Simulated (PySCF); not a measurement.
HCl, triplet, at the geometry of the source list (a higher spin typed on purpose: for a closed-shell molecule this is an excited state). Base run: B3LYP/aug-cc-pVDZ (PySCF).

Geometry (Å):
```xyz
2

Cl     0.6381     0.0000     0.0000
H     -0.6381     0.0000     0.0000
```
Charge 0, spin multiplicity 3.
Orbitals are unrestricted.
All else is at PySCF's defaults.
Base energy -460.56029 Eh.

The base run was repeated with changes; each row names its change, and settings that it needs were set with it.

```csv
change,ΔE vs base (kcal/mol),<S^2>,SCF cycles,dipole (D)
base,0.000,2.003,9,1.85
charge = 0; multiplicity = 7,613.9,12.000,11,1.43
charge = 1; multiplicity = 4; reference = restricted open-shell,334.1,3.750,8,-
charge = 0; multiplicity = 5,243.7,6.002,10,1.84
charge = 0; multiplicity = 5; reference = restricted open-shell,244.5,6.000,8,1.85
charge = 2; multiplicity = 3,___,___,9,-
charge = 0; multiplicity = 1,___,___,7,___
reference = restricted open-shell,___,___,9,___
charge = 1; multiplicity = 2,128.1,0.753,9,-
charge = 1; multiplicity = 4,333.3,3.752,9,-
charge = -1; multiplicity = 2,-155.5,0.750,9,-
```

**Question.** Complete the blanks.

**Answer.** 
- charge = 2; multiplicity = 3, ΔE vs base (kcal/mol): 662.9
- charge = 2; multiplicity = 3, <S^2>: 2.004
- charge = 0; multiplicity = 1, ΔE vs base (kcal/mol): -167.7
- charge = 0; multiplicity = 1, <S^2>: 0.000
- charge = 0; multiplicity = 1, dipole (D): 1.14
- reference = restricted open-shell, ΔE vs base (kcal/mol): 0.92
- reference = restricted open-shell, <S^2>: 2.000
- reference = restricted open-shell, dipole (D): 1.87

Open shells are given as the SCF converged; they aren't shown to be the lowest states, and a large step between rows can be another state.

All states are at the same geometry, so the differences are vertical. Another spin state of an ion may lie lower. Anions depend strongly on diffuse functions, and one that lies above the neutral species isn't bound at this level. A row whose <S^2> is well above S(S+1) is a mixture of spin states.
